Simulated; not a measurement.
One group Y is varied and pulled off as a radical: drum (HSn)5(YSn)O6(HCO2)6. Gas-phase values, no solvent. Each species was relaxed from one start; no search for lower structures was made at this level. In the def2 sets, heavy atoms carry core potentials. Strings in code marks are SMILES.

Quantity: electronic energy of homolysis of the metal–ligand bond (relaxed doublet parts, no counterpoise, zero-point or spin–orbit term), in kJ/mol. In def2-SVP and cc-pVDZ the basis set superposition error makes bonds too strong.

A: cyclopentyl: drum (HSn)5(cyclopentylSn)O6(HCO2)6
B: but-3-enyl: drum (HSn)5(but-3-enylSn)O6(HCO2)6
C: phenyl: drum (HSn)5(phenylSn)O6(HCO2)6
D: ethyl: drum (HSn)5(ethylSn)O6(HCO2)6
E: methyl: drum (HSn)5(methylSn)O6(HCO2)6
F: 2,2,2-trifluoroethyl: drum (HSn)5(2,2,2-trifluoroethylSn)O6(HCO2)6

Question: Put the candidates in order of electronic energy of homolysis of the metal–ligand bond (relaxed doublet parts, no counterpoise, zero-point or spin–orbit term), lowest first, for PBE0-D3(BJ)/def2-SVP // PBE-D3(BJ)/def2-SVP.

Answer: A (274.7 kJ/mol), D (292.9 kJ/mol), B (298.5 kJ/mol), E (307.5 kJ/mol), F (320.8 kJ/mol), C (345.1 kJ/mol)
